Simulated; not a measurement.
Job for the program: R-RI-MP2/aug-cc-pV(T+d)Z on H2S (SMILES S) with ghost functions, monomers drawn apart or pushed together. Files ending in .json are basis or fitting sets from the Basis Set Exchange.

Input:
```yaml
crystal:
  periodic: [false, false, false]
  atoms:
    - {symbol: S, position_ang: [0.50697014, -0.18187352, -0.86164302]}
    - {symbol: H, position_ang: [0.38928504, 0.06576997, 0.45635031]}
    - {symbol: H, position_ang: [0.82500026, 1.09216337, -1.13977519]}
basis:
  gaussian:
    orbitals: aug-cc-pV_T+d_Z.json
    fitting: {mean_field: def2-universal-JKFIT, correlation: aug-cc-pVTZ-RIFIT.json}
    ghost_atoms:
      - {symbol: C, position_ang: [-0.23070832, 0.66969928, 5.62973486]}
      - {symbol: C, position_ang: [-0.03102592, 0.58416856, 4.19249576]}
      - {symbol: N, position_ang: [0.12642087, 0.51588981, 3.05688977]}
      - {symbol: H, position_ang: [0.67782196, 1.02928404, 6.11319194]}
      - {symbol: H, position_ang: [-1.04575060, 1.35804750, 5.85403337]}
      - {symbol: H, position_ang: [-0.47858564, -0.31285716, 6.03171021]}
magnetization: {spin_polarized: false}
correlation: {method: mp2, electrons: outside_noble_gas}
scf: {lower_state_search: off}
```

Output:

```
WARN dft: RAYON_NUM_THREADS=1 ignored (pool sized by the plan → 1); use --threads N
Functional definition: HF
these checks for a lower state are left out or cut short: stability, starts, cluster_reference, orbital_swaps, neighbouring_geometries, increment
integrals: 0.30 GiB planned
445 factors; integrals over basis functions are off by at most 1.3e0 eV
mean field: 0.53 GiB planned
mean field evaluation 1: about -10849.0314 eV, gradient 1.1e1 eV
mean field evaluation 2: about -10849.5323 eV, gradient 4.1e0 eV
mean field evaluation 4: about -10849.6084 eV, gradient 3.3e-1 eV
mean field -10849.60935622 eV, -398.7157897117 hartree, gradient 1.1e-6 eV, S^2 0.000000; 0 other end points of the search recorded, 0 dependent functions left out
5 core orbitals not correlated
695 factors; their error is unknown
reference -10849.60935622 eV, -398.7157897117 hartree; 4, 4 occupied and 299, 299 virtual orbitals, 695 factors
second order -5.31213974 eV of doubles, -0.00000000 eV of singles
Total energy: -10854.92149596 eV, -398.9110072465 hartree
Checks for a lower state left out: stability, starts, cluster_reference, orbital_swaps, neighbouring_geometries, increment
```

Self-consistency was reached.

Cost: roughly 2.5 core-seconds.
